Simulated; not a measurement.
**Molecular dynamics of H7OSi2**

input.yaml

```yaml
crystal:
  periodic: [false, false, false]
  atoms:
    - { symbol: Si, position_ang: [0.023335, 0.016765, 0.075575] }
    - { symbol: H, position_ang: [-0.058246, 0.582943, 1.716786] }
    - { symbol: H, position_ang: [1.442237, -0.202874, -0.263682] }
    - { symbol: H, position_ang: [-0.539929, 1.064485, -0.796245] }
    - { symbol: O, position_ang: [-0.817475, -1.368522, -0.110393] }
    - { symbol: Si, position_ang: [-1.681393, -2.662911, 0.390275] }
    - { symbol: H, position_ang: [-0.963439, -3.369791, 1.466704] }
    - { symbol: H, position_ang: [-2.995311, -2.230592, 0.899417] }
    - { symbol: H, position_ang: [-1.875881, -3.57629, -0.746615] }
    - { symbol: H, position_ang: [-0.095298, 0.911486, 2.642977] }
magnetization:
  spin_polarized: true
  initial_magnetization: 1
basis:
  gaussian: { orbitals: "6-31G*" }
hamiltonian:
  xc: hf
md:
  timestep: 0.5
  n_steps: 200
  ensemble: nve
  temperature: 300.0
  initial_velocities: maxwell_boltzmann
  seed: 9773
```

Command:

```bash
$ dft run input.yaml --threads 1 --pin off --max-ram 2048MiB --backend cpu --events-out ev --progress --plain --runs-dir out
```

It starts at the highest image of a converged band. Of that band: A vibrational analysis at the climbing image gives one clearly imaginary mode, 1997i cm⁻¹, and a faint second one (33i cm⁻¹) that may be numerical noise or a soft torsion: probably a first-order saddle point.

Output, in part (one step line in 3, the closing report, with atoms numbered from 0):

```
md step     0: t =     0.00 fs  T =   300.0 K  F+E_penalty+E_count = -17870.50295422 eV  E_kin = 0.310224 eV  conserved = -17870.19273022 eV  (35 SCF iters)
md step     3: t =     1.50 fs  T =   273.1 K  F+E_penalty+E_count = -17870.47478322 eV  E_kin = 0.282359 eV  conserved = -17870.19242433 eV  (29 SCF iters)
md step     6: t =     3.00 fs  T =   229.9 K  F+E_penalty+E_count = -17870.42960669 eV  E_kin = 0.237759 eV  conserved = -17870.19184813 eV  (28 SCF iters)
md step     9: t =     4.50 fs  T =   243.2 K  F+E_penalty+E_count = -17870.44313697 eV  E_kin = 0.251527 eV  conserved = -17870.19160948 eV  (28 SCF iters)
md step    12: t =     6.00 fs  T =   344.7 K  F+E_penalty+E_count = -17870.54877082 eV  E_kin = 0.356463 eV  conserved = -17870.19230827 eV  (34 SCF iters)
md step    15: t =     7.50 fs  T =   453.5 K  F+E_penalty+E_count = -17870.66314289 eV  E_kin = 0.468963 eV  conserved = -17870.19417975 eV  (32 SCF iters)
md step    18: t =     9.00 fs  T =   399.4 K  F+E_penalty+E_count = -17870.60673386 eV  E_kin = 0.412986 eV  conserved = -17870.19374833 eV  (28 SCF iters)
md step    21: t =    10.50 fs  T =   308.3 K  F+E_penalty+E_count = -17870.50915320 eV  E_kin = 0.318853 eV  conserved = -17870.19029972 eV  (26 SCF iters)
md step    24: t =    12.00 fs  T =   525.3 K  F+E_penalty+E_count = -17870.73626807 eV  E_kin = 0.543223 eV  conserved = -17870.19304473 eV  (25 SCF iters)
md step    27: t =    13.50 fs  T =   775.5 K  F+E_penalty+E_count = -17870.99703076 eV  E_kin = 0.801951 eV  conserved = -17870.19508002 eV  (26 SCF iters)
md step    30: t =    15.00 fs  T =   775.4 K  F+E_penalty+E_count = -17870.99527682 eV  E_kin = 0.801799 eV  conserved = -17870.19347782 eV  (27 SCF iters)
md step    33: t =    16.50 fs  T =   670.5 K  F+E_penalty+E_count = -17870.88528979 eV  E_kin = 0.693382 eV  conserved = -17870.19190743 eV  (29 SCF iters)
md step    36: t =    18.00 fs  T =   657.8 K  F+E_penalty+E_count = -17870.87172960 eV  E_kin = 0.680166 eV  conserved = -17870.19156313 eV  (29 SCF iters)
md step    39: t =    19.50 fs  T =   784.1 K  F+E_penalty+E_count = -17871.00321809 eV  E_kin = 0.810795 eV  conserved = -17870.19242315 eV  (29 SCF iters)
md step    42: t =    21.00 fs  T =   935.4 K  F+E_penalty+E_count = -17871.16136171 eV  E_kin = 0.967321 eV  conserved = -17870.19404048 eV  (27 SCF iters)
md step    45: t =    22.50 fs  T =   918.6 K  F+E_penalty+E_count = -17871.14459012 eV  E_kin = 0.949905 eV  conserved = -17870.19468472 eV  (27 SCF iters)
md step    48: t =    24.00 fs  T =   716.2 K  F+E_penalty+E_count = -17870.93218281 eV  E_kin = 0.740636 eV  conserved = -17870.19154642 eV  (26 SCF iters)
md step    51: t =    25.50 fs  T =   693.2 K  F+E_penalty+E_count = -17870.90797367 eV  E_kin = 0.716814 eV  conserved = -17870.19115953 eV  (37 SCF iters)
md step    54: t =    27.00 fs  T =   885.9 K  F+E_penalty+E_count = -17871.11061883 eV  E_kin = 0.916041 eV  conserved = -17870.19457772 eV  (25 SCF iters)
md step    57: t =    28.50 fs  T =   913.6 K  F+E_penalty+E_count = -17871.13879508 eV  E_kin = 0.944687 eV  conserved = -17870.19410803 eV  (24 SCF iters)
md step    60: t =    30.00 fs  T =   767.6 K  F+E_penalty+E_count = -17870.98607372 eV  E_kin = 0.793767 eV  conserved = -17870.19230654 eV  (26 SCF iters)
md step    63: t =    31.50 fs  T =   655.5 K  F+E_penalty+E_count = -17870.86935944 eV  E_kin = 0.677888 eV  conserved = -17870.19147194 eV  (27 SCF iters)
md step    66: t =    33.00 fs  T =   689.1 K  F+E_penalty+E_count = -17870.90444868 eV  E_kin = 0.712634 eV  conserved = -17870.19181433 eV  (26 SCF iters)
md step    69: t =    34.50 fs  T =   825.8 K  F+E_penalty+E_count = -17871.04690234 eV  E_kin = 0.853950 eV  conserved = -17870.19295266 eV  (25 SCF iters)
md step    72: t =    36.00 fs  T =   916.2 K  F+E_penalty+E_count = -17871.14167427 eV  E_kin = 0.947378 eV  conserved = -17870.19429639 eV  (25 SCF iters)
md step    75: t =    37.50 fs  T =   821.4 K  F+E_penalty+E_count = -17871.04293676 eV  E_kin = 0.849444 eV  conserved = -17870.19349309 eV  (25 SCF iters)
md step    78: t =    39.00 fs  T =   688.3 K  F+E_penalty+E_count = -17870.90240147 eV  E_kin = 0.711805 eV  conserved = -17870.19059686 eV  (26 SCF iters)
md step    81: t =    40.50 fs  T =   814.2 K  F+E_penalty+E_count = -17871.03478482 eV  E_kin = 0.841945 eV  conserved = -17870.19284011 eV  (36 SCF iters)
md step    84: t =    42.00 fs  T =   971.9 K  F+E_penalty+E_count = -17871.19978864 eV  E_kin = 1.005047 eV  conserved = -17870.19474154 eV  (26 SCF iters)
md step    87: t =    43.50 fs  T =   909.5 K  F+E_penalty+E_count = -17871.13381045 eV  E_kin = 0.940506 eV  conserved = -17870.19330416 eV  (26 SCF iters)
md step    90: t =    45.00 fs  T =   757.9 K  F+E_penalty+E_count = -17870.97561595 eV  E_kin = 0.783750 eV  conserved = -17870.19186549 eV  (27 SCF iters)
md step    93: t =    46.50 fs  T =   696.6 K  F+E_penalty+E_count = -17870.91195555 eV  E_kin = 0.720349 eV  conserved = -17870.19160650 eV  (27 SCF iters)
md step    96: t =    48.00 fs  T =   764.3 K  F+E_penalty+E_count = -17870.98265457 eV  E_kin = 0.790345 eV  conserved = -17870.19230939 eV  (26 SCF iters)
md step    99: t =    49.50 fs  T =   868.2 K  F+E_penalty+E_count = -17871.09145355 eV  E_kin = 0.897839 eV  conserved = -17870.19361481 eV  (25 SCF iters)
md step   102: t =    51.00 fs  T =   849.9 K  F+E_penalty+E_count = -17871.07320490 eV  E_kin = 0.878846 eV  conserved = -17870.19435871 eV  (24 SCF iters)
md step   105: t =    52.50 fs  T =   674.8 K  F+E_penalty+E_count = -17870.88963872 eV  E_kin = 0.697844 eV  conserved = -17870.19179520 eV  (26 SCF iters)
md step   108: t =    54.00 fs  T =   654.9 K  F+E_penalty+E_count = -17870.86818452 eV  E_kin = 0.677198 eV  conserved = -17870.19098629 eV  (24 SCF iters)
md step   111: t =    55.50 fs  T =   862.4 K  F+E_penalty+E_count = -17871.08616515 eV  E_kin = 0.891767 eV  conserved = -17870.19439771 eV  (25 SCF iters)
md step   114: t =    57.00 fs  T =   927.6 K  F+E_penalty+E_count = -17871.15330463 eV  E_kin = 0.959187 eV  conserved = -17870.19411782 eV  (25 SCF iters)
md step   117: t =    58.50 fs  T =   820.3 K  F+E_penalty+E_count = -17871.04057830 eV  E_kin = 0.848247 eV  conserved = -17870.19233175 eV  (26 SCF iters)
md step   120: t =    60.00 fs  T =   740.3 K  F+E_penalty+E_count = -17870.95714859 eV  E_kin = 0.765512 eV  conserved = -17870.19163651 eV  (27 SCF iters)
md step   123: t =    61.50 fs  T =   782.4 K  F+E_penalty+E_count = -17871.00112013 eV  E_kin = 0.809077 eV  conserved = -17870.19204324 eV  (27 SCF iters)
md step   126: t =    63.00 fs  T =   896.5 K  F+E_penalty+E_count = -17871.12013870 eV  E_kin = 0.927066 eV  conserved = -17870.19307231 eV  (26 SCF iters)
md step   129: t =    64.50 fs  T =   948.1 K  F+E_penalty+E_count = -17871.17471808 eV  E_kin = 0.980452 eV  conserved = -17870.19426570 eV  (26 SCF iters)
md step   132: t =    66.00 fs  T =   817.6 K  F+E_penalty+E_count = -17871.03893557 eV  E_kin = 0.845476 eV  conserved = -17870.19345945 eV  (26 SCF iters)
md step   135: t =    67.50 fs  T =   653.8 K  F+E_penalty+E_count = -17870.86672069 eV  E_kin = 0.676049 eV  conserved = -17870.19067169 eV  (24 SCF iters)
md step   138: t =    69.00 fs  T =   742.9 K  F+E_penalty+E_count = -17870.96110208 eV  E_kin = 0.768205 eV  conserved = -17870.19289728 eV  (36 SCF iters)
md step   141: t =    70.50 fs  T =   861.7 K  F+E_penalty+E_count = -17871.08559715 eV  E_kin = 0.891076 eV  conserved = -17870.19452081 eV  (26 SCF iters)
md step   144: t =    72.00 fs  T =   789.2 K  F+E_penalty+E_count = -17871.00902389 eV  E_kin = 0.816072 eV  conserved = -17870.19295224 eV  (26 SCF iters)
md step   147: t =    73.50 fs  T =   671.1 K  F+E_penalty+E_count = -17870.88570142 eV  E_kin = 0.693996 eV  conserved = -17870.19170544 eV  (25 SCF iters)
md step   150: t =    75.00 fs  T =   663.8 K  F+E_penalty+E_count = -17870.87812504 eV  E_kin = 0.686450 eV  conserved = -17870.19167475 eV  (25 SCF iters)
md step   153: t =    76.50 fs  T =   777.7 K  F+E_penalty+E_count = -17870.99662105 eV  E_kin = 0.804241 eV  conserved = -17870.19237961 eV  (26 SCF iters)
md step   156: t =    78.00 fs  T =   918.9 K  F+E_penalty+E_count = -17871.14372760 eV  E_kin = 0.950170 eV  conserved = -17870.19355729 eV  (25 SCF iters)
md step   159: t =    79.50 fs  T =   941.9 K  F+E_penalty+E_count = -17871.16835722 eV  E_kin = 0.973973 eV  conserved = -17870.19438419 eV  (27 SCF iters)
md step   162: t =    81.00 fs  T =   799.9 K  F+E_penalty+E_count = -17871.01926161 eV  E_kin = 0.827131 eV  conserved = -17870.19213110 eV  (25 SCF iters)
md step   165: t =    82.50 fs  T =   769.9 K  F+E_penalty+E_count = -17870.98739733 eV  E_kin = 0.796102 eV  conserved = -17870.19129547 eV  (25 SCF iters)
md step   168: t =    84.00 fs  T =   925.6 K  F+E_penalty+E_count = -17871.15163743 eV  E_kin = 0.957146 eV  conserved = -17870.19449113 eV  (25 SCF iters)
md step   171: t =    85.50 fs  T =   927.2 K  F+E_penalty+E_count = -17871.15278284 eV  E_kin = 0.958761 eV  conserved = -17870.19402174 eV  (25 SCF iters)
md step   174: t =    87.00 fs  T =   770.8 K  F+E_penalty+E_count = -17870.98931713 eV  E_kin = 0.797118 eV  conserved = -17870.19219896 eV  (26 SCF iters)
md step   177: t =    88.50 fs  T =   662.7 K  F+E_penalty+E_count = -17870.87688873 eV  E_kin = 0.685302 eV  conserved = -17870.19158665 eV  (25 SCF iters)
md step   180: t =    90.00 fs  T =   689.0 K  F+E_penalty+E_count = -17870.90442870 eV  E_kin = 0.712436 eV  conserved = -17870.19199299 eV  (26 SCF iters)
md step   183: t =    91.50 fs  T =   799.7 K  F+E_penalty+E_count = -17871.01987573 eV  E_kin = 0.826960 eV  conserved = -17870.19291603 eV  (26 SCF iters)
md step   186: t =    93.00 fs  T =   872.6 K  F+E_penalty+E_count = -17871.09650535 eV  E_kin = 0.902390 eV  conserved = -17870.19411571 eV  (25 SCF iters)
md step   189: t =    94.50 fs  T =   787.1 K  F+E_penalty+E_count = -17871.00741901 eV  E_kin = 0.813928 eV  conserved = -17870.19349088 eV  (24 SCF iters)
md step   192: t =    96.00 fs  T =   672.5 K  F+E_penalty+E_count = -17870.88624467 eV  E_kin = 0.695451 eV  conserved = -17870.19079341 eV  (25 SCF iters)
md step   195: t =    97.50 fs  T =   799.9 K  F+E_penalty+E_count = -17871.02033415 eV  E_kin = 0.827193 eV  conserved = -17870.19314070 eV  (25 SCF iters)
md step   198: t =    99.00 fs  T =   933.4 K  F+E_penalty+E_count = -17871.15980587 eV  E_kin = 0.965164 eV  conserved = -17870.19464198 eV  (25 SCF iters)
md step   200: t =   100.00 fs  T =   902.4 K  F+E_penalty+E_count = -17871.12673431 eV  E_kin = 0.933132 eV  conserved = -17870.19360189 eV  (36 SCF iters)
Total energy: -17871.12673431 eV, -656.7517940010 hartree
Atom 0 at     0.096079    -0.086811    -0.235503 Å, force     1.653116     0.603494     0.014917 eV/Å
Atom 1 at     1.227116     0.278927     0.721287 Å, force    -0.732275    -0.475416    -0.444363 eV/Å
Atom 2 at     0.756762    -0.320771    -1.570440 Å, force    -0.478793     0.157650     0.479189 eV/Å
Atom 3 at    -0.788452     1.075859    -0.232351 Å, force    -0.238909     0.125055    -0.245583 eV/Å
Atom 4 at    -0.717943    -1.403822     0.218298 Å, force     0.748805     0.355916     0.019884 eV/Å
Atom 5 at    -1.702228    -2.656641     0.316831 Å, force    -0.959517    -1.243875     0.985275 eV/Å
Atom 6 at    -1.045686    -3.910678     0.843506 Å, force    -0.115441     0.732245    -0.167255 eV/Å
Atom 7 at    -2.836080    -2.273539     1.192074 Å, force     0.183850    -0.156935     0.081517 eV/Å
Atom 8 at    -2.300455    -2.993469    -0.954526 Å, force    -0.060836    -0.098134    -0.723582 eV/Å
Atom 9 at    -3.125130     4.594456    10.416362 Å, force    -0.000000     0.000000     0.000000 eV/Å
Dipole moment:    -0.006568     0.011996    -0.067863 e Å
```

The run went to its last step. The conserved energy stayed within 0.25 meV per atom of its start (net change -0.087 meV per atom), so the integration is sound. The kinetic energy rose, since the run started high on the potential surface and went downhill. It ends in pieces (H + H6OSi2), so much of that is their flight and rotation, not heat. A run of 0.1 ps of so small a system gives no equilibrium averages.

Between its relaxed ends the band would form H2–H10 and break Si1–H2. These pairs go: H2–H10 0.98 → 11.47 Å, Si1–H2 1.74 → 1.53 Å. In the last frame they stand as before the step (other bonds may differ from the relaxed reactants and products). It ends as H + H6OSi2. Pairs count as bonded within 1.25 times the sum of covalent radii (0.12 Å more for H–H).

Last frame:

```xyz
10
Properties=species:S:1:pos:R:3
Si 0.096 -0.087 -0.235
H 1.227 0.279 0.721
H 0.757 -0.321 -1.570
H -0.788 1.076 -0.232
O -0.718 -1.404 0.218
Si -1.702 -2.657 0.317
H -1.046 -3.911 0.844
H -2.836 -2.273 1.192
H -2.300 -2.994 -0.955
H -3.125 4.595 10.416
```

Run time: 3.2 min on 1 thread of Arm Neoverse V2, on a shared host, peak memory 0.14 GiB.
